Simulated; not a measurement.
One start relaxed at several levels (unnamed code in def2-TZVP; correlated levels with the program's default frozen cores; the program runs unrestricted): B2, multiplicity 3.

```xyz
2

B      0.8364    -0.0214     0.0173
B     -0.8364     0.0214    -0.0173
```
Charge 0, spin multiplicity 3.

MP2 started from a stationary point reached with r2SCANh/def2-TZVP; CCSD(T) started from a stationary point reached with r2SCANh/def2-TZVP. Bonds are judged by distance (1.2 times the sum of covalent radii, 1.32 for bridging hydrogen, 1.5 where pieces are held stiffly; atoms across a flat four-ring of two O, N, S or halogen bridges, and doubly bridged s-block atoms, are not joined).

The multiplicity alone is fixed; the levels may sit in different spatial states.

```json
[
 {"level": "r2SCANh", "first stationary point": "minimum", "lowering from it (kcal/mol)": "0.0", "final structure": "same bonds", "point group": "D∞h", "B–B bonds (Å)": "1.560", "lowest mode (cm⁻¹)": "1157", "rough cost (core-s, shared machine)": "40"},
 {"level": "CAM-B3LYP", "first stationary point": "minimum", "lowering from it (kcal/mol)": "0.0", "final structure": "same bonds", "point group": "D∞h", "B–B bonds (Å)": "1.550", "lowest mode (cm⁻¹)": "1161", "rough cost (core-s, shared machine)": "30"},
 {"level": "MP2", "first stationary point": "minimum", "lowering from it (kcal/mol)": "0.0", "final structure": "same bonds", "point group": "D∞h", "B–B bonds (Å)": "1.554", "lowest mode (cm⁻¹)": "1176", "rough cost (core-s, shared machine)": "20 (from a pre-relaxed start)"},
 {"level": "CCSD(T)", "first stationary point": "minimum", "lowering from it (kcal/mol)": "0.0", "final structure": "same bonds", "point group": "D∞h", "B–B bonds (Å)": "(withheld)", "lowest mode (cm⁻¹)": "(withheld)", "rough cost (core-s, shared machine)": "200 (from a pre-relaxed start)"}
]
```

### Question
Estimate the withheld CCSD(T) entries.

### Answer

- CCSD(T), B–B bonds (Å): 1.590
- CCSD(T), lowest mode (cm⁻¹): 1038

r2SCANh: At this level the state lies 4.33 kcal/mol above the end found at multiplicity 5.
r2SCANh: <S²> is 2.75 against 2.00 for a pure state, so the energy is that of a mixture of spin states.
CAM-B3LYP: At this level the state lies 1.35 kcal/mol above the end found at multiplicity 5.
CAM-B3LYP: <S²> is 2.72 against 2.00 for a pure state, so the energy is that of a mixture of spin states.
MP2: At this level the state lies 10.9 kcal/mol above the end found at multiplicity 5.
MP2: <S²> of the reference determinant is 2.92 against 2.00 for a pure state, so the energy is that of a mixture of spin states.
CCSD(T): No other multiplicity that converged ends lower.
CCSD(T): <S²> of the reference determinant is 2.91 against 2.00 for a pure state, so the energy is that of a mixture of spin states.
CCSD(T): The T1 diagnostic is 0.073, a warning sign for a single-reference method.
